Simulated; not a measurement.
The input, for the program:

```yaml
crystal:
  periodic: [false, false, false]
  atoms:
    - {symbol: B, position_ang: [0.000000, -0.080422, 1.325581]}
    - {symbol: N, position_ang: [0.000000, 0.114862, 0.105106]}
    - {symbol: P, position_ang: [0.000000, -0.034440, -1.430686]}
basis:
  gaussian: {orbitals: STO-3G}
magnetization: {spin_polarized: false, initial_magnetization: 1}
hamiltonian: {xc: hf}
output: {orbitals: {seedname: orbitals}}
```

```sh
$ dft run in.yaml --threads 1 --pin off --events-out ev --progress --plain --max-ram 2393MiB
```

Output:

```
226 factors; integrals over basis functions are off by at most 5.7e-5 eV
mean field evaluation 1: about -11287.1925 eV, gradient 1.6e1 eV
mean field evaluation 2: about -11287.2294 eV, gradient 1.6e1 eV
mean field evaluation 4: about -11288.6755 eV, gradient 2.1e0 eV
mean field evaluation 8: about -11288.7251 eV, gradient 3.0e-2 eV
mean field evaluation 16: about -11288.7248 eV, gradient 2.7e-6 eV
mean field evaluation 32: about -11288.7168 eV, gradient 2.0e-2 eV
mean field evaluation 64: about -11288.2104 eV, gradient 4.7e0 eV
mean field evaluation 96: about -11288.6994 eV, gradient 5.9e-1 eV
mean field evaluation 128: about -11288.7162 eV, gradient 9.4e-1 eV
mean field -11288.72481944 eV, -414.8529853419 hartree, gradient 2.7e-6 eV, S^2 0.750000; 4 other end points of the search recorded, 0 dependent functions left out
reference -11288.72481944 eV, -414.8529853419 hartree; 14, 13 occupied and 5, 6 virtual orbitals, 226 factors
Total energy: -11288.72481944 eV, -414.8529853419 hartree
```

Ran on 1 thread of Arm Neoverse N1, shared host: 0.42 s wall, 0.15 GiB peak host memory.
